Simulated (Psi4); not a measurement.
# SCS-MP2/aug-cc-pVDZ run of CHCl2F (dichlorofluoromethane)

What is the vertical electron affinity of CHCl2F (dichlorofluoromethane) at SCS-MP2/aug-cc-pVDZ? 

The results are computed with Psi4 1.11.

2 further runs of the same task are left out: 1 that didn't finish, 1 set aside as unsound or not needed.

### 1 The molecule

CHCl2F has 5 atoms, charge 0, and is taken as a singlet. SMILES: `FC(Cl)Cl`. Geometry: relaxed at PBE0-D4/def2-TZVP.

Bond lengths: F1–C2 1.340 Å, C2–Cl3 1.759 Å, C2–Cl4 1.759 Å, C2–H5 1.088 Å. Angles: F1–C2–Cl3 109.4°, F1–C2–Cl4 109.4°, Cl3–C2–Cl4 111.6°, F1–C2–H5 109.7°, Cl3–C2–H5 108.4°, Cl4–C2–H5 108.4°.

### 2 A single-point energy at SCS-MP2/aug-cc-pVDZ

Input file chcl2f.inp:

```
memory 1600 MB

molecule {
  F     -0.590600     0.132500     1.230400
  C      0.006400     0.099400     0.030700
  Cl     1.459900    -0.886800     0.126900
  Cl    -1.120400    -0.525200    -1.167100
  H      0.294600     1.106400    -0.262500
  symmetry c1
  no_reorient
  no_com
}

set {
  basis aug-cc-pVDZ
  reference rhf
  scf_type pk
  mp2_type df
}

e_tot, wfn = energy('scs-mp2', return_wfn=True)
print_variables()
```

On the command line:

```bash
$ psi4 -n 1 chcl2f.inp chcl2f.out
```

chcl2f.out:

```text
[...]
  Running in c1 symmetry.
[...]
  Nuclear repulsion =  211.954260524294256
[...]
  Multiplicity = 1
[...]
  Nalpha       = 25
  Nbeta        = 25
[...]
    Number of basis functions: 109
[...]
   @RHF iter   1: -1056.83704065408483   -1.63084e-01   3.16992e-03 ADIIS/DIIS
[...]
   @RHF iter  11: -1056.89949550586743   -1.97815e-11   8.31849e-09 DIIS
[...]
    Orbital Energies [Eh]
    ---------------------
    Doubly Occupied:
       1A   -104.864467     2A   -104.864465     3A    -26.359185
       4A    -11.467826     5A    -10.591749     6A    -10.591724
       7A     -8.059452     8A     -8.059450     9A     -8.055803
      10A     -8.055801    11A     -8.055746    12A     -8.055744
      13A     -1.679484    14A     -1.208973    15A     -1.123134
      16A     -0.922420    17A     -0.785600    18A     -0.745498
      19A     -0.728904    20A     -0.608327    21A     -0.576236
      22A     -0.507535    23A     -0.484476    24A     -0.477210
      25A     -0.462501
[...]
  @RHF Final Energy: -1056.89949550586743
   => Energetics <=
    Nuclear Repulsion Energy =            211.9542605242942557
    One-Electron Energy =               -1882.9240956064040802
    Two-Electron Energy =                 614.0703395762423042
    Total Energy =                      -1056.8994955058674350
[...]
 Multipole Moments:
 ------------------------------------------------------------------------------------
     Multipole            Electronic (a.u.)      Nuclear  (a.u.)        Total (a.u.)
 ------------------------------------------------------------------------------------
 L = 1.  Multiply by 2.5417464519 to convert [e a0] to [Debye]
 Dipole X            :         -1.3057839            1.4911829            0.1853990
 Dipole Y            :         40.3661582          -39.8896619            0.4764963
 Dipole Z            :         12.4021362          -12.6386773           -0.2365411
 Magnitude           :                                                    0.5633589
[...]
	SCS-MP2 Total Energy (a.u.)        : -1057.53694449899217
	SOS-MP2 Total Energy (a.u.)        : -1057.47672194607480
	SCSN-MP2 Total Energy (a.u.)       : -1057.21747058527035
[...]
	SOS-PI-MP2 Total Energy (a.u.)     : -1057.57292635277622
[...]
	MP2 Total Energy (a.u.)            : -1057.56118519812526
[...]
```

Wall time 23 s (1 thread of AMD EPYC 7R43 (Zen 3), shared host); peak memory 0.81 GiB.

### 3 The doublet anion

Input file chcl2f.json:

```json
{
  "schema_name": "qcschema_input",
  "schema_version": 1,
  "molecule": {
    "schema_name": "qcschema_molecule",
    "schema_version": 2,
    "symbols": ["F", "C", "Cl", "Cl", "H"],
    "geometry": [-1.11607225, 0.25038871, 2.32511902, 0.01209425, 0.18783878, 0.05801459, 2.75881117, -1.67580913, 0.23980625, -2.11724915, -0.99248416, -2.20549936, 0.55671332, 2.09079298, -0.49605311],
    "molecular_charge": -1,
    "molecular_multiplicity": 2,
    "fix_symmetry": "c1",
    "fix_com": true,
    "fix_orientation": true
  },
  "driver": "energy",
  "model": {
    "method": "scs-mp2",
    "basis": "aug-cc-pVDZ"
  },
  "keywords": {
    "reference": "uhf",
    "scf_type": "pk",
    "mp2_type": "df"
  }
}
```

On the command line:

```bash
$ psi4 --qcschema chcl2f.json -n 1 --memory 1600MB
```

stdout:

```text
[...]
  Running in c1 symmetry.
[...]
  Nuclear repulsion =  211.954260614538413
[...]
  Multiplicity = 2
[...]
  Nalpha       = 26
  Nbeta        = 25
[...]
    Number of basis functions: 109
[...]
   @UHF iter   1: -1056.75846589519074   -8.45095e-02   2.75563e-03 ADIIS/DIIS
[...]
   @UHF iter  21: -1056.86504295194459   -1.38698e-11   4.55052e-09 DIIS
[...]
   @S^2 Observed:                7.501611136E-01
[...]
    Orbital Energies [Eh]
    ---------------------
    Alpha Occupied:
       1A   -104.736536     2A   -104.736533     3A    -26.227977
       4A    -11.329063     5A    -10.464028     6A    -10.464003
       7A     -7.931747     8A     -7.931744     9A     -7.928169
      10A     -7.928167    11A     -7.928044    12A     -7.928041
      13A     -1.548050    14A     -1.079286    15A     -0.995163
      16A     -0.789545    17A     -0.650980    18A     -0.614968
      19A     -0.599334    20A     -0.475387    21A     -0.448045
      22A     -0.380986    23A     -0.357079    24A     -0.347029
      25A     -0.336094    26A      0.031458
    Alpha Virtual:
[...]
  @UHF Final Energy: -1056.86504295194459
   => Energetics <=
    Nuclear Repulsion Energy =            211.9542606145384127
    One-Electron Energy =               -1889.3666733188761100
    Two-Electron Energy =                 620.5473697523929104
    Total Energy =                      -1056.8650429519448153
  UHF NO Occupations:
  HONO-2 :   24  A 1.9999802
  HONO-1 :   25  A 1.9999687
[...]
 Multipole Moments:
 ------------------------------------------------------------------------------------
     Multipole            Electronic (a.u.)      Nuclear  (a.u.)        Total (a.u.)
 ------------------------------------------------------------------------------------
 L = 1.  Multiply by 2.5417464519 to convert [e a0] to [Debye]
 Dipole X            :         -2.4196198            1.4911829           -0.9284369
 Dipole Y            :         36.1041124          -39.8896619           -3.7855495
 Dipole Z            :         13.4023403          -12.6386773            0.7636630
 Magnitude           :                                                    3.9718461
[...]
	SCS-MP2 Total Energy (a.u.)        : -1057.50659661969394
	SOS-MP2 Total Energy (a.u.)        : -1057.44535608759088
	SCSN-MP2 Total Energy (a.u.)       : -1057.18839296144802
[...]
	SOS-PI-MP2 Total Energy (a.u.)     : -1057.54207494353182
[...]
	MP2 Total Energy (a.u.)            : -1057.53235882795866
[...]
```

The result, in JSON:

```text
{
 "driver": "energy",
 "model": {
  "method": "scs-mp2",
  "basis": "aug-cc-pVDZ"
 },
 "success": true,
 "return_result": -1057.506596619694,
 "properties": {
  "calcinfo_nbasis": 109,
  "calcinfo_nmo": 109,
  "calcinfo_nalpha": 26,
  "calcinfo_nbeta": 25,
  "calcinfo_natom": 5,
  "nuclear_repulsion_energy": 211.9542606145384,
  "return_energy": -1057.506596619694,
  "scf_one_electron_energy": -1889.366673318876,
  "scf_two_electron_energy": 620.5473697523929,
  "scf_dipole_moment": [-0.9284369341160295, -3.7855495213157013, 0.7636630059698728],
  "scf_total_energy": -1056.8650429519446,
  "scf_iterations": 21,
  "mp2_same_spin_correlation_energy": -0.1837215963088119,
  "mp2_opposite_spin_correlation_energy": -0.4835942797052428,
  "mp2_singles_energy": 0.0,
  "mp2_doubles_energy": -0.6673158760140547,
  "mp2_correlation_energy": -0.6673158760140723,
  "mp2_total_energy": -1057.5323588279587
 }
}
```

Run time: 27 s. Hardware: 1 thread of AMD EPYC 7R43 (Zen 3), shared host; peak memory 0.81 GiB.

### 4 What came out

At SCS-MP2/aug-cc-pVDZ:

| quantity | value |
| --- | --- |
| singlet CHCl2F: total energy | -1057.53694 Eh |
| singlet CHCl2F: HOMO energy (Hartree–Fock orbitals) | -12.59 eV |
| singlet CHCl2F: LUMO energy (Hartree–Fock orbitals) | 1.01 eV |
| singlet CHCl2F: HOMO–LUMO gap (Hartree–Fock orbitals) | 13.60 eV |
| singlet CHCl2F: correlation energy | -637.4 mEh |
| doublet anion: total energy | -1057.50660 Eh |
| doublet anion: HOMO energy (Hartree–Fock orbitals) (highest over α and β) | 0.86 eV |
| doublet anion: LUMO energy (Hartree–Fock orbitals) (lowest over α and β) | 4.53 eV |
| doublet anion: correlation energy | -641.6 mEh |
| doublet anion: ⟨S²⟩ of the reference determinant | 0.750 |
| vertical electron affinity (to the doublet anion) | -0.826 eV |

In words: The anion lies 0.83 eV (19.0 kcal/mol) above the neutral: the electron isn't bound at this level, and such a value depends on the basis. The HOMO (doublet anion) lies at positive energy, 0.86 eV: the electron is unbound at this level or held by a compact basis; values depend on the basis.
